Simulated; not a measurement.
The molecule NO, multiplicity 2 (the spin of the measured ground state).

D_e counts from the fitted minimum to each atom's lowest state at the same level, without counterpoise.

The values were computed with an electronic-structure code. Each number belongs to the level named beside it.

Q: One of these levels gives 8.609 eV for the bond energy D_e. Name it.
A) PBE/def2-TZVPP
B) r2SCAN/def2-TZVPP
C) BHLYP/def2-TZVPP
D) SVWN5/def2-TZVPP

A: D, SVWN5/def2-TZVPP. The others give 7.463 (PBE/def2-TZVPP), 6.596 (r2SCAN/def2-TZVPP), 5.754 (BHLYP/def2-TZVPP)
